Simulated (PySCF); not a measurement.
Gas-phase reaction: C4H6 (butadiene) + C5H6 (cyclopentadiene) → 3 C3H4 (cyclic)

Computed with PySCF and rigid-rotor harmonic-oscillator thermochemistry at 1 bar. 'Table' is the NASA 1993 thermochemical table (part measured, part estimated). † marks an energy on the PBE0/def2-TZVP geometry and frequencies; other levels use their own. 6-31G* has spherical d functions here. All species are closed-shell singlets. B3LYP is the form with VWN-RPA correlation. The harmonic model lacks anharmonicity and excited electronic states, which grow with temperature; levels with a mode under 35 cm⁻¹ are left out. Internal rotation in C4H6 (butadiene) is treated as a harmonic vibration of one conformer, which makes the entropy rough. The table's entry may be an old estimate for C5H6 (cyclopentadiene), C3H4 (cyclic) (not checked at source).

```
level              ΔH°(298 K), kJ  minus table  ΔG°(1000 K), kJ
-----------------  --------------  -----------  ---------------
table                       587.0            -            411.6
B3LYP/6-31G*                598.8         11.8            420.7
HF/def2-TZVP†               608.2         21.2            431.1
M06-2X/def2-TZVP†           550.9        -36.1            373.8
PBE/def2-SVP                576.6        -10.4            399.7
PBE0/def2-QZVP†             587.6          0.6            410.5
```
